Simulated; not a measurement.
One start relaxed at several levels (unnamed code in def2-TZVP; correlated levels with the program's default frozen cores; r2SCANh unrestricted, CAM-B3LYP unrestricted, MP2 restricted, CCSD(T) restricted): NaCl, multiplicity 1.

```xyz
2

Na    -0.6843    -0.6261    -0.6670
Cl     0.6843     0.6261     0.6670
```
Charge 0, spin multiplicity 1.

MP2 started from a stationary point reached with r2SCANh/def2-TZVP; CCSD(T) started from a stationary point reached with r2SCANh/def2-TZVP. Bonds are judged by distance (1.2 times the sum of covalent radii, 1.32 for bridging hydrogen, 1.5 where pieces are held stiffly; atoms across a flat four-ring of two O, N, S or halogen bridges, and doubly bridged s-block atoms, are not joined).

| level | first stationary point | lowering from it (kcal/mol) | final structure | point group | Cl–Na bonds (Å) | lowest mode (cm⁻¹) | rough cost (core-s, shared machine) |
|---|---|---|---|---|---|---|---|
| r2SCANh | minimum | 0.0 | same bonds | C∞v | 2.362 | 365 | 40 |
| CAM-B3LYP | minimum | 0.0 | same bonds | C∞v | 2.347 | 370 | 30 |
| MP2 | minimum | 0.0 | same bonds | C∞v | 2.361 | 363 | 20 (from a pre-relaxed start) |
| CCSD(T) | minimum | 0.0 | same bonds | C∞v | 2.361 | 363 | 100 (from a pre-relaxed start) |

No other multiplicity that converged ends lower.
r2SCANh, CAM-B3LYP: At the end point <S²> = 0.00.
MP2, CCSD(T): Frozen core orbitals: 6, fewer than the noble-gas cores hold.
